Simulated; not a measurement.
Calibrating BHLYP-D4/def2-TZVPP on N-containing molecules

The atomisation enthalpy at 298 K in kJ/mol of 7 N-containing molecules: x at BHLYP-D4/def2-TZVPP, y from tabulated heats of molecules and atoms (CRC Handbook of Chemistry and Physics). Shapes, held fixed at every level: PBE0-D4/def2-TZVP. Flexible molecules stand in one conformer, not always the lowest. Computed values hold a harmonic thermal term (PBE0-D4/def2-TZVP) and the atoms' spin-orbit lowering. Programs: an electronic-structure code.

| molecule | x (kJ/mol) | y (kJ/mol) |
| --- | --- | --- |
| C2H5NO (acetamide) | 3349 | 3484 |
| C4H5N (cyclopropanecarbonitrile) | 4086 | 4247 |
| C3H7NO (dimethylformamide) | 4435 | 4591 |
| C5H7N (1-methylpyrrole) | 5308 | ? |
| C5H7N (2-methyl-1H-pyrrole) | 5337 | 5509 |
| C5H9N (valeronitrile) | 5831 | 6008 |
| C5H9N (pivalonitrile) | 5840 | 6021 |

Problem. Fit y = c + s·x to the known rows and predict y for C5H7N (1-methylpyrrole).

Solution. 
1. Means of the 6 rows: x = 4813.00, y = 4976.7.
2. Σ(Δx)² = 5180338, Σ(Δx·Δy) = 5262884, so the slope is 5262884/5180338 = 1.0159.
3. Intercept: 4976.7 − (1.0159) × 4813.00 = 87.2. The largest residual of the fit is 8.9.
4. C5H7N (1-methylpyrrole): 87.2 + 1.0159 × 5308 = 5480 kJ/mol.

The tabulated heats give 5480 kJ/mol, so the prediction is off by 0 kJ/mol: they agree to the digits shown. Uncorrected, BHLYP-D4/def2-TZVPP misses C5H7N (1-methylpyrrole) by -172 kJ/mol, and the other rows by 164 on average. The line removes about 100 % of this miss, partly by chance. Left out in turn, the other rows are missed by 6 kJ/mol on average, so much of the error is systematic among these molecules.

Wall-clock times with 9 to 15 atoms in the input: BHLYP-D4/def2-TZVPP single point (7 runs), 1.4 to 8 s each on 2 to 4 threads, plus one NVIDIA H100 GPU for 2 of the runs; PBE0-D4/def2-TZVP vibrational analysis (7 runs), 54 s to 5.7 min each on 2 to 4 threads, plus one NVIDIA H100 GPU for 2 of the runs. They ran on 2 to 4 threads of various AMD EPYC, Arm Neoverse and Intel Xeon processors, plus one NVIDIA H100 GPU for 4 of the runs. This isn't a like-for-like benchmark. The hosts and some GPUs were shared, and the program was a development build.
